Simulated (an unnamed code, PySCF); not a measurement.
Molecule: sum formula H$_{2}$SiO$_{2}$F, net charge 0, doublet state. It need not be the lowest isomer of its formula. 
Coordinates optimised at B3LYP-D3(BJ)/def2-TZVP (unnamed code):
```xyz
6

O      1.1463    -0.7727     0.6740
Si    -0.0084    -0.1699    -0.3317
O     -1.4435    -0.2478     0.4507
F      0.2342     1.3860    -0.6233
H      2.0419    -0.8705     0.3373
H     -1.6551    -1.0613     0.9183
```
Charge 0, spin multiplicity 2.


Property: enthalpy of formation at 298 K (from the atomisation energy, B3LYP-D3(BJ)/def2-TZVP harmonic zero-point and thermal terms from PySCF, and the atoms' enthalpies of formation in the G2/97 table, which holds older values for B and Si; no spin-orbit terms, and no core term in the frozen-core levels), in eV. Valence correlation only, unless marked. UHF or UKS for open shells. Spin-orbit coupling is left out. Non-relativistic unless marked X2C. The coupled-cluster limit lacks core correlation, which all-electron functionals hold. CBS(X,Y): correlation extrapolated as X^-3; Hartree-Fock from the larger set (for Q and 5 zeta extrapolated as (X+1)exp(-9√X)).

| level | program | enthalpy of formation at 298 K (eV) |
|---|---|---|
| PBE-D3(BJ)/def2-TZVPD | unnamed code + dftd3 | -9.31 |

Q: Estimate the value at CCSD(T)/CBS(cc-pV(Q+d)Z,cc-pV(5+d)Z) as computed with the unnamed code.

A: -9.12 eV, so PBE-D3(BJ)/def2-TZVPD differs from it by -0.19 eV.
